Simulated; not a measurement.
System: wurtzite ZnSe (metastable phase). Method: PBEsol (plane waves, PAW).

Run with plane-wave cutoff 520 eV, 12×12×6 k mesh (along the axes of the cell as run), Fermi–Dirac smearing 0.01 eV, scalar-relativistic PAW data made under PBE.

Properties against volume:

Shape and atoms are relaxed at each volume.

```
V (Å³/atom)  P (GPa)  direct gap at Γ (eV)  c (Å)  a (Å)
-----------  -------  --------------------  -----  -----
21.467          2.90                 1.448  6.451  3.920
21.915          1.37                 1.365  6.492  3.949
22.362          0.00                 1.284  6.533  3.976
22.809         -1.22                 1.205  6.574  4.003
23.256         -2.32                 1.130  6.614  4.030
```

A straight line through the gaps at Γ against ln V gives a volume deformation potential dE_g(Γ)/d ln V of -4.0 eV: the gap at Γ widens under compression.

Spin–orbit coupling is not included.

The program is an electronic-structure code.
